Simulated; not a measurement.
Input:

Input:
```yaml
crystal:
  periodic: [false, false, false]
  atoms:
    - {symbol: O, position_ang: [-1.05124578, -0.53895713, -0.04517009]}
    - {symbol: C, position_ang: [0.22159526, 0.58565329, 0.00865797]}
    - {symbol: O, position_ang: [1.25638181, 0.13571604, 0.12856953]}
    - {symbol: H, position_ang: [-0.77813459, -1.47076695, -0.15085754]}
    - {symbol: H, position_ang: [-0.30730441, 1.53440276, -0.05254589]}
    - {symbol: H, position_ang: [-1.88522068, -0.35162684, -0.51573992]}
basis:
  gaussian:
    orbitals: def2-TZVPD
hamiltonian:
  xc: {name: wB97X-V}
total_charge: 1
output: {forces: true}
```

### Question
What final total energy does it print?

### Answer
-190.03994 Eh (wB97X-V/def2-TZVPD). The basis has 144 functions.
